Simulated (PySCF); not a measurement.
Species: 1-chloro-2,2-dimethylpropane, C5H11Cl.
Numbering: `[CH3:1][C:2]([CH3:3])([CH3:4])[CH2:5][Cl:6]` (hydrogens: H7, H8, H9 on C1; H10, H11, H12 on C3; H13, H14, H15 on C4; H16, H17 on C5)

The same species was optimised twice, with GFN2-xTB and with PBE0-D3(BJ)/def2-SVP (PySCF), and the same property calculations (PySCF, gas phase) were run on both structures.

| coordinate | GFN2-xTB | PBE0-D3(BJ)/def2-SVP | change |
| --- | --- | --- | --- |
| C5–Cl6 (Å) | 1.782 | 1.793 | +0.011 |
| C2–C3 (Å) | 1.529 | 1.529 | 0.000 |
| C2–C4 (Å) | 1.529 | 1.529 | 0.000 |
| C2–C5 (Å) | 1.531 | 1.531 | 0.000 |
| C1–C2 (Å) | 1.532 | 1.532 | 0.000 |
| C2–C5–Cl6 (°) | 112.6 | 114.0 | +1.4 |
| C1–C2–C5 (°) | 107.5 | 106.4 | -1.1 |
| C3–C2–C5 (°) | 110.1 | 110.3 | +0.2 |
| C1–C2–C3 (°) | 109.5 | 109.8 | +0.3 |
| C1–C2–C4 (°) | 109.5 | 109.8 | +0.3 |
| C4–C2–C5 (°) | 110.1 | 110.3 | +0.2 |
| C3–C2–C4 (°) | 110.1 | 110.2 | +0.1 |
| C1–C2–C5–Cl6 (°) | 180 | 180 | 0 |

Rotational constants: A = 4441, B = 1740, C = 1739 MHz (GFN2-xTB) against A = 4398, B = 1718, C = 1713 MHz (PBE0-D3(BJ)/def2-SVP). Point groups within 0.08 Å: Cs and Cs.

On the GFN2-xTB structure: isotropic polarisability (au) 75.0 [CAM-B3LYP/def2-SVPD]; HOMO (eV) -9.71 [CAM-B3LYP/def2-SVPD]; LUMO (eV) 1.17 [CAM-B3LYP/def2-SVPD]; dipole (D) 2.06 [CAM-B3LYP/def2-SVPD]; HOMO (eV) -8.28 [PBE0/pcSseg-1]; LUMO (eV) 0.93 [PBE0/pcSseg-1]; dipole (D) 2.07 [PBE0/pcSseg-1]; GIAO shielding of C1/C3/C4 (mean) (ppm) 158.4 [PBE0/pcSseg-1]; GIAO shielding of C2 (ppm) 151.5 [PBE0/pcSseg-1]; GIAO shielding of C5 (ppm) 124.1 [PBE0/pcSseg-1]; GIAO shielding of Cl6 (ppm) 896.3 [PBE0/pcSseg-1].

**Question.** What do these properties become on the PBE0-D3(BJ)/def2-SVP structure?

**Answer.** 
| property | level | on GFN2-xTB | on PBE0-D3(BJ)/def2-SVP | change |
| --- | --- | --- | --- | --- |
| isotropic polarisability (au) | CAM-B3LYP/def2-SVPD | 75.0 | 76.2 | +1.2 |
| HOMO (eV) | CAM-B3LYP/def2-SVPD | -9.71 | -9.73 | -0.02 |
| LUMO (eV) | CAM-B3LYP/def2-SVPD | 1.17 | 1.14 | -0.03 |
| dipole (D) | CAM-B3LYP/def2-SVPD | 2.06 | 2.10 | +0.04 |
| energy, GFN2-xTB geometry as zero (kcal/mol) | CAM-B3LYP/def2-SVPD | 0.0 | -0.7 | -0.7 |
| HOMO (eV) | PBE0/pcSseg-1 | -8.28 | -8.29 | -0.01 |
| LUMO (eV) | PBE0/pcSseg-1 | 0.93 | 0.88 | -0.05 |
| dipole (D) | PBE0/pcSseg-1 | 2.07 | 2.11 | +0.04 |
| energy, GFN2-xTB geometry as zero (kcal/mol) | PBE0/pcSseg-1 | 0.0 | -0.5 | -0.5 |
| GIAO shielding of C1/C3/C4 (mean) (ppm) | PBE0/pcSseg-1 | 158.4 | 156.1 | -2.3 |
| GIAO shielding of C2 (ppm) | PBE0/pcSseg-1 | 151.5 | 151.3 | -0.2 |
| GIAO shielding of C5 (ppm) | PBE0/pcSseg-1 | 124.1 | 121.7 | -2.4 |
| GIAO shielding of Cl6 (ppm) | PBE0/pcSseg-1 | 896.3 | 890.8 | -5.5 |

The heavy atoms differ by 0.019 Å rms after alignment. Among bonds between heavy atoms C5–Cl6 changes most (+0.011 Å). Changes are differences of the printed values. Neither structure is proved a minimum here.

Shape of the structure used: `[CH3:1][C:2]([CH3:3])([CH3:4])[CH2:5][Cl:6]`: C1–C2–C5–Cl6 180°.

Wall times with 17 atoms in the input: PBE0/pcSseg-1 NMR shielding (2 runs), 18 to 24 s each; PBE0-D3(BJ)/def2-SVP geometry optimisation, 60 s; TDDFT CAM-B3LYP/def2-SVPD (2 runs), 39 s to 3.3 min each. They ran on one thread of Arm Neoverse V1 (where recorded). Each time covers all that its run computed. Some hosts were shared with other jobs.
